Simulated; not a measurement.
in.yaml

```yaml
crystal:
  periodic: [false, false, false]
  atoms:
    - {symbol: P, position_ang: [-0.015433, -0.009008, -1.798760]}
    - {symbol: B, position_ang: [-0.016266, -0.025151, -0.048713]}
    - {symbol: Si, position_ang: [0.031698, 0.034159, 1.847473]}
basis:
  gaussian: {orbitals: cc-pVDZ}
magnetization: {spin_polarized: true, initial_magnetization: 2}
correlation: {method: bccd, electrons: valence, diis_vectors: 1}
accuracy: high
output: {forces: true}
```

```sh
$ dft run in.yaml --threads 1 --pin off --events-out ev --progress --plain --max-ram 2393MiB
```

**Question.** Roughly how long does this take on 1 thread of Arm Neoverse V2, shared host, and how much host memory?

**Answer.** 91 s wall and 0.3 GiB.

```
989 factors; integrals over basis functions are off by at most 3.1e-9 eV
mean field evaluation 1: about -17798.1244 eV, gradient 1.3e1 eV
mean field evaluation 2: about -17798.3518 eV, gradient 1.3e1 eV
mean field evaluation 4: about -17800.4106 eV, gradient 3.2e0 eV
mean field evaluation 8: about -17800.9317 eV, gradient 1.1e0 eV
mean field evaluation 16: about -17802.3200 eV, gradient 1.3e0 eV
mean field evaluation 32: about -17802.6737 eV, gradient 4.3e-2 eV
mean field evaluation 64: about -17802.6744 eV, gradient 1.4e-3 eV
mean field evaluation 96: about -17801.0218 eV, gradient 5.5e-2 eV
mean field evaluation 128: about -17801.0244 eV, gradient 2.0e-1 eV
mean field evaluation 160: about -17802.6738 eV, gradient 1.1e-2 eV
...
cycle  89  -6.92558942 eV  change   5.5e-10 eV  update   2.4e-9
cycle  90  -6.92558942 eV  change   4.8e-10 eV  update   2.1e-9
cycle  91  -6.92558941 eV  change    1.1e-9 eV  update   1.8e-9
cycle  92  -6.92558941 eV  change   2.4e-10 eV  update   1.3e-9
cycle  93  -6.92558941 eV  change   3.1e-10 eV  update   1.0e-9
cycle  94  -6.92558941 eV  change   4.2e-11 eV  update  8.9e-10
cycle  95  -6.92558941 eV  change   2.2e-10 eV  update  8.1e-10
cycle  96  -6.92558941 eV  change   2.2e-10 eV  update  7.2e-10
cycle  97  -6.92558941 eV  change   3.3e-10 eV  update  5.6e-10
cycle  98  -6.92558941 eV  change   4.0e-11 eV  update  4.1e-10
the calculation of the forces begins
Total energy: -17809.59995836 eV, -654.4907266894 hartree
Atom 0 at    -0.015433    -0.009008    -1.798760 Å, force    -0.008186    -0.002898    -1.176011 eV/Å
Atom 1 at    -0.016266    -0.025151    -0.048713 Å, force    -0.016465    -0.024880    -0.117685 eV/Å
Atom 2 at     0.031698     0.034159     1.847473 Å, force     0.024652     0.027778     1.293696 eV/Å
Dipole moment:    -0.000093    -0.000889     0.087656 e Å
```

Forces (eV/Å):
```
P   -0.008 -0.003 -1.176
B   -0.016 -0.025 -0.118
Si   0.025  0.028  1.294
```
